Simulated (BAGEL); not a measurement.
# One shape, several levels: [BPH5]− (SMILES [BH3-]P)

Aim: a comparison of 3 runs (HF/def2-SVP, B3LYP/6-31G*, PBE0/def2-SVP) of [BPH5]−. 

Program for the calculation: BAGEL 1.2.2.

5 further runs of the same task are left out: 1 that didn't finish, 4 set aside as unsound or not needed.

## (1) The molecule

[BPH5]− has 7 atoms, charge -1, and is taken as a singlet. As SMILES, `[BH3-]P`. The shape is that of a GFN2-xTB optimisation.

Bond lengths: B1–P2 1.992 Å, B1–H3 1.212 Å, B1–H4 1.212 Å, B1–H5 1.210 Å, P2–H6 1.385 Å, P2–H7 1.385 Å. Angles: B1–P2–H6 99.5°, B1–P2–H7 99.7°, P2–B1–H3 106.1°, P2–B1–H4 106.1°, P2–B1–H5 108.9°, H6–P2–H7 90.6°, H3–B1–H4 110.9°, H3–B1–H5 112.3°, H4–B1–H5 112.2°.

## (2) The energy at HF/def2-SVP (run 1)

Contents of calc.json:

```json
{ "bagel": [

{
  "title": "molecule",
  "basis": "svp",
  "df_basis": "qzvpp-jkfit",
  "geometry": [
    { "atom": "B", "xyz": [    -0.95642819,    -0.98246861,    -0.68755795 ] },
    { "atom": "P", "xyz": [     1.31804618,     0.56727689,     1.88090110 ] },
    { "atom": "H", "xyz": [    -2.99400648,    -1.21741826,     0.32960603 ] },
    { "atom": "H", "xyz": [    -0.05170291,    -3.02573498,    -1.18550079 ] },
    { "atom": "H", "xyz": [    -1.05356011,     0.38843320,    -2.51399715 ] },
    { "atom": "H", "xyz": [     0.41405789,     3.02265473,     1.83511304 ] },
    { "atom": "H", "xyz": [     3.32357472,     1.24727593,     0.34145461 ] }
  ]
},

{
  "title": "hf",
  "charge": -1,
  "df": false
},

{
  "title": "print",
  "file": "orbitals.molden",
  "orbitals": true
}

]}
```

Started as:

```sh
$ BAGEL_NUM_THREADS=1 BAGEL calc.json > calc.out
```

Log:

```text
* using 1 threads per process

  ===============================================================
  ===============================================================

  *** Geometry ***

  { "atom" : "B", "xyz" : [     -0.956428,     -0.982469,     -0.687558 ] },
  { "atom" : "P", "xyz" : [      1.318046,      0.567277,      1.880901 ] },
  { "atom" : "H", "xyz" : [     -2.994006,     -1.217418,      0.329606 ] },
  { "atom" : "H", "xyz" : [     -0.051703,     -3.025735,     -1.185501 ] },
  { "atom" : "H", "xyz" : [     -1.053560,      0.388433,     -2.513997 ] },
  { "atom" : "H", "xyz" : [      0.414058,      3.022655,      1.835113 ] },
  { "atom" : "H", "xyz" : [      3.323575,      1.247276,      0.341455 ] },

  Number of auxiliary basis functions:      293

  Since a DF basis is specified, we compute 2- and 3-index integrals:
    o Being stored without compression. Storage requirement is 0.008 GB

  Number of basis functions:       57
  Number of electrons      :       25

    * METHOD: MOLECULE                             0.09

  *** RHF ***

  === Nuclear Repulsion ===
    51.1561541075

      * DIIS with orbital gradients will be used.

  === RHF iteration (svp) ===
      0       -364.24400109          0.04292162           0.10
      1       -367.41231514          0.05307882           0.10
      2       -368.05666644          0.02011664           0.10
      3       -368.18115009          0.00462011           0.09
      4       -368.19138411          0.00112328           0.09
      5       -368.19192337          0.00028459           0.09
      6       -368.19197685          0.00005583           0.09
      7       -368.19197886          0.00001223           0.09
      8       -368.19197898          0.00000337           0.09
      9       -368.19197899          0.00000089           0.09
     10       -368.19197899          0.00000026           0.09
     11       -368.19197899          0.00000009           0.08
     12       -368.19197899          0.00000003           0.08
     13       -368.19197899          0.00000001           0.08
    * SCF iteration converged.

    * Permanent dipole moment:
           (   -0.786998,    -0.700768,    -0.693584) a.u.

    * METHOD: HF                                   1.36

    * METHOD: PRINT                                0.01

  ===============================================================
```

It took 1.7 s on 1 thread of Arm Neoverse V2, shared host; peak memory 0.079 GiB.

## (3) The energy at B3LYP/6-31G(d) (density fitting with qzvpp-jkfit, Cartesian functions) (run 2)

Contents of dft.json:

```json
{ "bagel" : [

{
  "title" : "molecule",
  "basis" : "6-31gs.json",
  "df_basis" : "qzvpp-jkfit",
  "angstrom" : true,
  "cartesian" : true,
  "geometry" : [
    { "atom" : "B", "xyz" : [   -0.506120,   -0.519900,   -0.363840 ] },
    { "atom" : "P", "xyz" : [    0.697480,    0.300190,    0.995330 ] },
    { "atom" : "H", "xyz" : [   -1.584360,   -0.644230,    0.174420 ] },
    { "atom" : "H", "xyz" : [   -0.027360,   -1.601150,   -0.627340 ] },
    { "atom" : "H", "xyz" : [   -0.557520,    0.205550,   -1.330350 ] },
    { "atom" : "H", "xyz" : [    0.219110,    1.599520,    0.971100 ] },
    { "atom" : "H", "xyz" : [    1.758760,    0.660030,    0.180690 ] }
  ]
},
{
  "title" : "ks",
  "xc_func" : "b3lyp",
  "charge" : -1
},
{
  "title" : "print",
  "file" : "orbitals.molden",
  "orbitals" : true
}

]}
```

The basis set 6-31G* is read from a file made from the Basis Set Exchange's data (not shown).

Started as:

```sh
$ BAGEL_NUM_THREADS=1 BAGEL dft.json > dft.out
```

Log:

```text
* using 1 threads per process

  ===============================================================
  ===============================================================

  Cartesian basis functions are used
  *** Geometry ***

  { "atom" : "B", "xyz" : [     -0.956428,     -0.982469,     -0.687558 ] },
  { "atom" : "P", "xyz" : [      1.318046,      0.567277,      1.880901 ] },
  { "atom" : "H", "xyz" : [     -2.994006,     -1.217418,      0.329606 ] },
  { "atom" : "H", "xyz" : [     -0.051703,     -3.025735,     -1.185501 ] },
  { "atom" : "H", "xyz" : [     -1.053560,      0.388433,     -2.513997 ] },
  { "atom" : "H", "xyz" : [      0.414058,      3.022655,      1.835113 ] },
  { "atom" : "H", "xyz" : [      3.323575,      1.247276,      0.341455 ] },

  Number of auxiliary basis functions:      344

  Since a DF basis is specified, we compute 2- and 3-index integrals:
    o Being stored without compression. Storage requirement is 0.005 GB

  Number of basis functions:       44
  Number of electrons      :       25

    * METHOD: MOLECULE                             0.08

  *** Kohn-Sham DFT ***

    * Removing 11014 points whose weight is below 1.00e-10
    * Grid points: 93328

  === Nuclear Repulsion ===
    51.1561540589

       - DIIS with orbital gradients will be used.

  === KS iteration (b3lyp / 6-31gs.json) ===
      0       -342.67516698          0.09524695           0.16
      1       -270.25574395          0.25673563           0.12
      2       -315.53952304          0.09746981           0.11
      3       -348.75071874          0.12986552           0.11
      4       -354.52751959          0.13795003           0.11
      5       -353.92880932          0.14017483           0.11
      6       -355.20626617          0.14760803           0.11
      7       -362.12612597          0.14158234           0.11
      8       -352.62928071          0.11891393           0.11
      9       -368.13755182          0.06438391           0.11
     10       -369.01525471          0.02467662           0.11
     11       -369.12993052          0.02090746           0.11
     12       -369.20780376          0.00782247           0.11
     13       -369.22399683          0.00254553           0.11
     14       -369.22558761          0.00039438           0.11
     15       -369.22561957          0.00008045           0.11
     16       -369.22562132          0.00000448           0.11
     17       -369.22562133          0.00000081           0.11
     18       -369.22562133          0.00000030           0.11
     19       -369.22562133          0.00000009           0.11
     20       -369.22562133          0.00000004           0.12
     21       -369.22562133          0.00000000           0.11
    * SCF iteration converged.

    * Permanent dipole moment:
           (   -0.688116,    -0.706103,    -0.495690) a.u.

    * METHOD: KS                                   2.74

    * METHOD: PRINT                                0.00

  ===============================================================
```

Run time: 3 s. Hardware: 1 thread of Arm Neoverse V2, shared host; peak memory 0.21 GiB.

## (4) Energy and gradient at PBE0/def2-SVP (density fitting with qzvpp-jkfit) (run 3)

Contents of input.json:

```json
{ "bagel": [

{
  "title": "molecule",
  "basis": "svp",
  "df_basis": "qzvpp-jkfit",
  "angstrom": "true",
  "geometry": [
    { "atom": "B", "xyz": [   -0.506120,   -0.519900,   -0.363840 ] },
    { "atom": "P", "xyz": [    0.697480,    0.300190,    0.995330 ] },
    { "atom": "H", "xyz": [   -1.584360,   -0.644230,    0.174420 ] },
    { "atom": "H", "xyz": [   -0.027360,   -1.601150,   -0.627340 ] },
    { "atom": "H", "xyz": [   -0.557520,    0.205550,   -1.330350 ] },
    { "atom": "H", "xyz": [    0.219110,    1.599520,    0.971100 ] },
    { "atom": "H", "xyz": [    1.758760,    0.660030,    0.180690 ] }
  ]
},
{
  "title": "force",
  "method": [
    {
      "title": "ks",
      "xc_func": "pbe0",
      "charge": -1
    }
  ]
}

]}
```

Started as:

```sh
$ BAGEL_NUM_THREADS=1 BAGEL input.json > input.out
```

Log:

```text
* using 1 threads per process

  ===============================================================
  ===============================================================

  *** Geometry ***

  { "atom" : "B", "xyz" : [     -0.956428,     -0.982469,     -0.687558 ] },
  { "atom" : "P", "xyz" : [      1.318046,      0.567277,      1.880901 ] },
  { "atom" : "H", "xyz" : [     -2.994006,     -1.217418,      0.329606 ] },
  { "atom" : "H", "xyz" : [     -0.051703,     -3.025735,     -1.185501 ] },
  { "atom" : "H", "xyz" : [     -1.053560,      0.388433,     -2.513997 ] },
  { "atom" : "H", "xyz" : [      0.414058,      3.022655,      1.835113 ] },
  { "atom" : "H", "xyz" : [      3.323575,      1.247276,      0.341455 ] },

  Number of auxiliary basis functions:      293

[... 12 lines left out ...]
    * Removing 11014 points whose weight is below 1.00e-10
[... 13 lines left out ...]
    * SCF iteration converged.
[... 1 line left out ...]
    * Permanent dipole moment:
[... 2 lines left out ...]
  * Nuclear energy gradient

    o Atom   0
        x         -0.0067745162
        y         -0.0053707086
        z         -0.0064064817
    o Atom   1
        x          0.0076071194
        y          0.0255051000
        z         -0.0153085430
    o Atom   2
        x          0.0111802213
        y          0.0020122374
        z         -0.0042214876
    o Atom   3
        x         -0.0035328115
        y          0.0111181755
        z          0.0034033317
    o Atom   4
        x          0.0027472582
        y         -0.0050189497
        z          0.0112734733
    o Atom   5
        x          0.0085723730
        y         -0.0229502533
        z         -0.0017050041
    o Atom   6
        x         -0.0198048087
        y         -0.0053012046
        z          0.0129579441
  * Gradient computed with                              1.75

    * METHOD: FORCE                                4.90

  ===============================================================
```

Run time: 5.4 s. Hardware: 1 thread of Arm Neoverse V2, shared host; peak memory 0.59 GiB.

## (5) Overview of the runs

```
run                                                                 level  integral approximation  Cartesian functions  energy (Eh)  HOMO energy (eV)  LUMO energy (eV)  HOMO–LUMO gap (eV)  wall time
  1                                                           HF/def2-SVP                    none                   no  -368.191979             -3.35             10.28               13.63      1.7 s
  2  B3LYP/6-31G* (density fitting with qzvpp-jkfit, Cartesian functions)             qzvpp-jkfit                  yes  -369.225621             -0.36              6.85                7.20        3 s
  3                      PBE0/def2-SVP (density fitting with qzvpp-jkfit)             qzvpp-jkfit                   no  -368.922152                 –                 –                   –      5.4 s
```

## (6) Outcome

| quantity | value |
| --- | --- |
| run 3: total energy | -368.92215 Eh |
| run 3: largest force on an atom | 1.579 eV/Å |

In words: Totals of different functionals can't be ranked against each other. All runs together took 10 s, the longest 5.4 s.
